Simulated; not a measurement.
`OCCCS` + `C=N` → `C=NCS` + ethanol  (substitution at a C–C bond)

Isolated molecules relaxed with PBE0-D4/def2-TZVP; ΔE leaves out vibrations. CCSD(T)/CBS is the MP2 limit (def2-TZVPP, def2-QZVPP) plus CCSD(T) − MP2 in def2-TZVPP, frozen cores. This one scheme is used for every species. Functionals use def2-TZVPP. B3LYP here is the variant with VWN-RPA as its local correlation; programs differ in this. One conformer a species, not always the lowest.

```json
{"level": "B3LYP-D4", "ΔE (kJ/mol)": "5.3", "difference from CCSD(T)/CBS": "-8.1"}
{"level": "ωB97X-V", "ΔE (kJ/mol)": "10.7", "difference from CCSD(T)/CBS": "-2.7"}
{"level": "ωB97M-V", "ΔE (kJ/mol)": "11.7", "difference from CCSD(T)/CBS": "-1.7"}
{"level": "B2PLYP", "ΔE (kJ/mol)": "6.8", "difference from CCSD(T)/CBS": "-6.6"}
{"level": "PBE", "ΔE (kJ/mol)": "3.3", "difference from CCSD(T)/CBS": "-10.1"}
{"level": "B3LYP", "ΔE (kJ/mol)": "3.7", "difference from CCSD(T)/CBS": "-9.7"}
{"level": "HF/def2-TZVPP", "ΔE (kJ/mol)": "10.4", "difference from CCSD(T)/CBS": "-3.0"}
{"level": "MP2/def2-TZVPP", "ΔE (kJ/mol)": "11.4", "difference from CCSD(T)/CBS": "-2.0"}
{"level": "CCSD/def2-TZVPP", "ΔE (kJ/mol)": "13.6", "difference from CCSD(T)/CBS": "0.2"}
{"level": "CCSD(T)/def2-TZVPP", "ΔE (kJ/mol)": "12.8", "difference from CCSD(T)/CBS": "-0.6"}
{"level": "HF/def2-QZVPP", "ΔE (kJ/mol)": "10.4", "difference from CCSD(T)/CBS": "-3.0"}
{"level": "MP2/def2-QZVPP", "ΔE (kJ/mol)": "11.7", "difference from CCSD(T)/CBS": "-1.7"}
{"level": "SCS-MP2/def2-QZVPP", "ΔE (kJ/mol)": "11.5", "difference from CCSD(T)/CBS": "-1.9"}
{"level": "HF/CBS(def2)", "ΔE (kJ/mol)": "10.4", "difference from CCSD(T)/CBS": "-3.0"}
{"level": "MP2/CBS(def2)", "ΔE (kJ/mol)": "12.0", "difference from CCSD(T)/CBS": "-1.4"}
{"level": "CCSD/CBS(def2)", "ΔE (kJ/mol)": "14.2", "difference from CCSD(T)/CBS": "0.8"}
{"level": "CCSD(T)/CBS", "ΔE (kJ/mol)": "13.4", "difference from CCSD(T)/CBS": "0"}
```

Largest T1 diagnostic among the species: 0.012.

From PBE to PBE0 (25 % exact exchange), in def2-TZVPP and without D4, ΔE moves by +3.9 kJ/mol.

CCSD(T)/CBS has its own doubt, a few kJ/mol and more with outer-core shells, so smaller differences from it don't rank the levels.

Wall times of runs on species here (5 to 13 atoms): PBE0-D4/def2-TZVPP single point (4 runs), 0.8 to 2.7 s each on 2 to 4 threads; B97M-V/def2-TZVPP single point (3 runs), 3.2 to 8.5 s each on 2 threads; wB97M-V/def2-TZVPP single point (4 runs), 3.5 to 11 s each on 2 to 4 threads; PBE0-D4/def2-TZVP relaxation (4 runs), 8.5 to 22 s each on 2 to 4 threads; CCSD(T)/def2-QZVPP single point, 21 s on 2 threads; PBE0-D4/def2-TZVP vibrational analysis (3 runs), 11 s to 1.7 min each on 2 threads. The processor was Arm Neoverse V2 (where recorded). Some hosts were shared with other jobs. The program was a development build.
